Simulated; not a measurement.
The input, for the program:

```yaml
crystal:
  periodic: [false, false, false]
  atoms:
    - {symbol: B, position_ang: [0.000000, 0.000000, 1.135381]}
    - {symbol: O, position_ang: [0.000000, 0.000000, -0.136690]}
    - {symbol: H, position_ang: [0.000000, 0.000000, -0.998690]}
basis:
  gaussian: {orbitals: STO-3G}
correlation: {method: fci, electrons: all}
output: {forces: true}
```

```sh
$ dft run in.yaml --threads 1 --pin off --events-out ev --progress --plain --max-ram 2393MiB
```

Task: Roughly how long does this take on 1 thread of Intel Xeon Platinum 8488C, shared host, and how much host memory?

Result: 0.45 s wall and 0.1 GiB.

```
168 factors; integrals over basis functions are off by at most 4.1e-8 eV
mean field evaluation 1: about -2685.1333 eV, gradient 1.1e1 eV
mean field evaluation 2: about -2685.1660 eV, gradient 1.1e1 eV
mean field evaluation 4: about -2685.5493 eV, gradient 8.2e-1 eV
mean field evaluation 8: about -2685.5523 eV, gradient 8.5e-7 eV
mean field -2685.55225102 eV, -98.6922248925 hartree, gradient 3.6e-7 eV, S^2 0.000000; 0 other end points of the search recorded, 0 dependent functions left out
reference -2685.55225102 eV, -98.6922248925 hartree; 7, 7 occupied and 4, 4 virtual orbitals, 168 factors
state -2688.23902458 eV, -98.7909619996 hartree
the calculation of the forces begins
Total energy: -2688.23902458 eV, -98.7909619996 hartree
Atom 0 at     0.000000     0.000000     1.135381 Å, force    -0.000000    -0.000000    -0.737997 eV/Å
Atom 1 at     0.000000     0.000000    -0.136690 Å, force     0.000000     0.000000    12.102859 eV/Å
Atom 2 at     0.000000     0.000000    -0.998690 Å, force    -0.000000     0.000000   -11.364863 eV/Å
Dipole moment:     0.000000    -0.000000    -0.706264 e Å
```

Forces (eV/Å):
```
B     0.000   0.000  -0.738
O     0.000   0.000  12.103
H     0.000   0.000 -11.365
```
